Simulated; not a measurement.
The multiplicity was assumed; other spin states weren't computed.

B3LYP has the VWN-RPA correlation part, as in Gaussian. 

Cartesian coordinates (Å):
```xyz
19

Ni     0.0000    -0.0004    -0.0001
O      2.0674    -0.0052     0.1941
H      2.5413     0.8408     0.0556
H      2.6913    -0.7166    -0.0553
O     -2.0677     0.0052    -0.1940
H     -2.5424    -0.8401    -0.0533
H     -2.6907     0.7177     0.0542
O      0.1953     2.0672    -0.0013
H      0.0558     2.5401     0.8451
H     -0.0523     2.6922    -0.7123
O     -0.1952    -2.0676     0.0011
H     -0.0542    -2.5402    -0.8453
H      0.0522    -2.6926     0.7122
O     -0.0037     0.1914     2.0676
H      0.8421     0.0505     2.5413
H     -0.7155    -0.0576     2.6911
O      0.0033    -0.1917    -2.0679
H     -0.8424    -0.0490    -2.5412
H      0.7155     0.0557    -2.6916
```
Charge +2, spin multiplicity 3.

Problem. What is the computed highest occupied spin orbital, total energy and charge on the central atom (Mulliken) (B3LYP-D3(BJ)/def2-TZVP // PBE-D3(BJ)/def2-SVP)?

Solution. 
The highest occupied spin orbital is -17.05 eV and the total energy is -1966.7296 Ha. The charge on the central atom (Mulliken) is 0.88 e.
